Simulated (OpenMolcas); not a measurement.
# A workflow on triplet BH3

Aim: a series of 9 runs (ROHF/3-21G, CASSCF(6,7)/3-21G, CASPT2(6,7)/3-21G, CASPT2[IPEA 0](6,7)/3-21G, SC-NEVPT2(6,7)/3-21G, PC-NEVPT2(6,7)/3-21G, MC-PDFT[tPBE](6,7)/3-21G, MRCI(6,7)/3-21G, and more) of triplet BH3. 

The calculation is run with OpenMolcas 26.06.

## Step 1: Starting point

The species is BH3 (4 atoms), meant as a triplet with charge 0. SMILES of the parent species: `[H]B([H])[H]`. The shape is that of a GFN2-xTB optimisation. That shape belongs to the parent species and isn't relaxed for this state.

Bond lengths: B1–H2 1.164 Å, B1–H3 1.165 Å, B1–H4 1.165 Å. Angles: H2–B1–H3 120.0°, H2–B1–H4 120.0°, H3–B1–H4 120.0°.

## Step 2: The energy at ROHF/3-21G (run 1)

The input, step1.inp:

```
&gateway
  baslib=$CurrDir
  coord
  4
  angstrom
  B        0.000060       0.000030      -0.001400
  H        1.163870      -0.030320       0.015280
  H       -0.555340       1.023410      -0.018650
  H       -0.608600      -0.993120       0.004770
  basis=3-21G
  group=NoSym

&seward

&scf
  uhf
  spin=3
  prorbitals=1 1

&rasscf
  fileorb=$Project.UnaOrb
  spin=3
  nactel=2 0 0
  inactive=3
  ras2=2
  outorbitals=Canonical
  orblisting=Nothing
```

The basis set 3-21G is read from a file made from the Basis Set Exchange's data (not shown).

The run is started by

```
export MOLCAS_MEM=1860
pymolcas step1.inp > step1.log
```

What it wrote:

```text
--- Start Module: gateway ---
[...]
--- Stop Module: gateway /rc=_RC_ALL_IS_WELL_ ---
[...]
      Basis functions           15
[...]
--- Start Module: scf ---
[...]
       Convergence after  24 Iterations
[...]
::    Total SCF energy                                -26.0326381668
[...]
      Total spin, S                                     1.0024599886
[...]
--- Stop Module: scf /rc=_RC_ALL_IS_WELL_ ---
--- Start Module: rasscf ---
[...]
      Number of active orbitals                  2
[...]
      Spin quantum number                      1.0
[...]
      Active orbitals                            2
[...]
      Number of CSFs                             1
[...]
      Number of root(s) required                 1
[...]
      Convergence after 10 iterations
[...]
      printout of CI-coefficients larger than  0.05 for root  1
      energy=     -26.029877
      conf/sym  11     Coeff  Weight
             1  uu   1.00000 1.00000
      Natural orbitals and occupation numbers for root  1
      sym 1:   1.000000   1.000000
      ************************************************************************************************************************
      *                                                    Final results                                                     *
[...]
::    RASSCF root number  1 Total energy:    -26.02987657
[...]
      Total electronic charge=    8.000000
      Total            charge=   -0.000000
[...]
      Dipole Moment (debye):
      Origin of the operator (angstrom)=    0.0000    0.0000   -0.0010
                   X= -8.4605E-01               Y= -1.3817E+00               Z=  1.3033E-02           Total=  1.6202E+00
      Quadrupole Moment (debye*angstrom):
[...]
--- Stop Module: rasscf /rc=_RC_ALL_IS_WELL_ ---
[...]
```

Wall time 2.6 s (1 thread of Arm Neoverse V1, shared host); peak memory 0.37 GiB.

## Step 3: The energy at CASSCF(6,7)/3-21G (run 2)

The input, step2.inp:

```
* BH3 CASSCF

&gateway
 baslib=$CurrDir
 coord
 4
 angstrom
 B        0.000060       0.000030      -0.001400
 H        1.163870      -0.030320       0.015280
 H       -0.555340       1.023410      -0.018650
 H       -0.608600      -0.993120       0.004770
 basis=3-21G
 group=NoSym

&seward

&rasscf
 fileorb=$CurrDir/step1.RasOrb
 spin=3
 nactel=6 0 0
 inactive=1
 ras2=7
 orblisting=Nothing
```

The basis set 3-21G is read from a file made from the Basis Set Exchange's data (not shown).

The run is started by

```
export MOLCAS_MEM=1860
pymolcas step2.inp > step2.log
```

What it wrote:

```text
--- Start Module: gateway ---
[...]
--- Stop Module: gateway /rc=_RC_ALL_IS_WELL_ ---
--- Start Module: seward ---
[...]
      Basis functions           15
--- Stop Module: seward /rc=_RC_ALL_IS_WELL_ ---
--- Start Module: rasscf ---
[...]
      Number of active orbitals                  7
[...]
      Spin quantum number                      1.0
[...]
      Active orbitals                            7
[...]
      Number of CSFs                           588
[...]
      Number of root(s) required                 1
[...]
      Convergence after 11 iterations
[...]
      printout of CI-coefficients larger than  0.05 for root  1
      energy=     -26.074979
      conf/sym  1111111     Coeff  Weight
             1  22uu000   0.98010 0.96059
            22  u2duu00   0.06985 0.00488
            27  202u00u   0.06666 0.00444
            29  ud2u0u0   0.05321 0.00283
            39  u2ud00u  -0.07245 0.00525
           187  20uu020  -0.05521 0.00305
[...]
      Natural orbitals and occupation numbers for root  1
      sym 1:   1.971849   1.965586   1.006547   1.000000   0.010796   0.019688   0.025534
      ************************************************************************************************************************
      *                                                    Final results                                                     *
[...]
::    RASSCF root number  1 Total energy:    -26.07497914
[...]
      Total electronic charge=    8.000000
      Total            charge=   -0.000000
[...]
      Dipole Moment (debye):
      Origin of the operator (angstrom)=    0.0000    0.0000   -0.0010
                   X= -5.8553E-01               Y= -9.5784E-01               Z=  1.1044E-02           Total=  1.1227E+00
      Quadrupole Moment (debye*angstrom):
[...]
--- Stop Module: rasscf /rc=_RC_ALL_IS_WELL_ ---
[...]
```

Wall time 1.9 s (1 thread of Arm Neoverse V1, shared host); peak memory 0.37 GiB.

Runs 3 to 8 aren't shown in full; the table further down has their settings and results.

## Step 4: A single-point energy at MRACPF(6,7)/3-21G (run 9)

The input, step9.inp:

```
>>> EXPORT MOLCAS_PRINT=2
&gateway
baslib=$CurrDir
coord
4
angstrom
B        0.000060       0.000030      -0.001400
H        1.163870      -0.030320       0.015280
H       -0.555340       1.023410      -0.018650
H       -0.608600      -0.993120       0.004770
basis=3-21G
group=NoSym
&seward
&rasscf
fileorb=$CurrDir/step2.RasOrb
spin=3
nactel=6 0 0
inactive=1
ras2=7
orblisting=Nothing
&motra
lumorb
frozen=1
&guga
electrons=6
spin=3
inactive=0
active=7
ciall=1
&mrci
acpf
```

The basis set 3-21G is read from a file made from the Basis Set Exchange's data (not shown).

The run is started by

```
export MOLCAS_MEM=1860
pymolcas step9.inp > step9.log
```

What it wrote:

```text
--- Start Module: gateway ---
[...]
--- Stop Module: gateway /rc=_RC_ALL_IS_WELL_ ---
[...]
      Basis functions           15
[...]
      Number of active orbitals                  7
[...]
      Spin quantum number                      1.0
[...]
      Active orbitals                            7
[...]
      Number of CSFs                           588
[...]
      Number of root(s) required                 1
[...]
      Convergence after  5 iterations
[...]
      printout of CI-coefficients larger than  0.05 for root  1
      energy=     -26.074979
      conf/sym  1111111     Coeff  Weight
             1  22uu000  -0.98010 0.96059
            22  u2duu00  -0.06986 0.00488
            27  202u00u  -0.06666 0.00444
            29  ud2u0u0  -0.05321 0.00283
            39  u2ud00u   0.07243 0.00525
           187  20uu020   0.05521 0.00305
[...]
      Natural orbitals and occupation numbers for root  1
      sym 1:   1.971851   1.965590   1.006545   1.000000   0.010796   0.019687   0.025531
      ************************************************************************************************************************
      *                                                    Final results                                                     *
[...]
::    RASSCF root number  1 Total energy:    -26.07497914
[...]
      Dipole Moment (debye):
      Origin of the operator (angstrom)=    0.0000    0.0000   -0.0010
                   X= -5.8550E-01               Y= -9.5794E-01               Z=  1.1046E-02           Total=  1.1228E+00
      Quadrupole Moment (debye*angstrom):
[...]
      *** WARNING: Default frozen orbitals is overwritten by user input.
      *** Default values:   1
[...]
--- Start Module: guga ---
[...]
--- Stop Module: guga /rc=_RC_ALL_IS_WELL_ ---
--- Start Module: mrci ---
[...]
       USE THE DEFAULT ACPF G-VALUE GFAC=  0.33333333333333331
[...]
    MR ACPF CALCULATION.
[...]
            REFERENCE CI ENERGY:   -26.07497914
[...]
        ACPF CORRELATION ENERGY:    -0.02831631
                    ACPF ENERGY:   -26.10329545
[...]
      Total electronic charge=    8.000000
      Total            charge=    0.000000
[...]
  ACPF State   1     Total energy:    -26.10329545
[...]
--- Stop Module: mrci /rc=_RC_ALL_IS_WELL_ ---
[...]
```

Wall time 3.6 s (1 thread of Arm Neoverse V1, shared host); peak memory 0.37 GiB.

## Step 5: Overview of the runs

```tsv
run	level	active rule	inactive	energy (Eh)	dipole moment (D) of the reference	wall time
1	ROHF/3-21G	–	–	-26.029877	1.62	2.6 s
2	CASSCF(6,7)/3-21G	full valence	1	-26.074979	1.12	1.9 s
3	CASPT2(6,7)/3-21G	full valence	1	-26.097807	1.12	2 s
4	CASPT2[IPEA 0](6,7)/3-21G	full valence	1	-26.098859	1.12	2 s
5	SC-NEVPT2(6,7)/3-21G	full valence	1	-26.095712	1.12	2.3 s
6	PC-NEVPT2(6,7)/3-21G	full valence	1	-26.096005	1.12	2.2 s
7	MC-PDFT[tPBE](6,7)/3-21G	full valence	1	-26.192620	1.12	2.2 s
8	MRCI(6,7)/3-21G	full valence	1	-26.102995	1.12	3.3 s
9	MRACPF(6,7)/3-21G	full valence	1	-26.103295	1.12	3.6 s
```

## Step 6: Outcome

| quantity | value |
| --- | --- |
| run 9, MRACPF(6,7)/3-21G: total energy | -26.10330 Eh |
| run 9, MRACPF(6,7)/3-21G: dipole moment (CASSCF density) | 1.12 D |

**Reading.** Below the ROHF energy at the same shape and in the same basis (3-21G): CASSCF(6,7) -45.1 mEh; CASPT2(6,7) -67.9 mEh; CASPT2[IPEA 0](6,7) -69.0 mEh; SC-NEVPT2(6,7) -65.8 mEh; PC-NEVPT2(6,7) -66.1 mEh; MRCI(6,7) -73.1 mEh. Active-space methods hold only the correlation inside their space unless a perturbation or CI step follows. All runs together took 22 s, the longest 3.6 s.
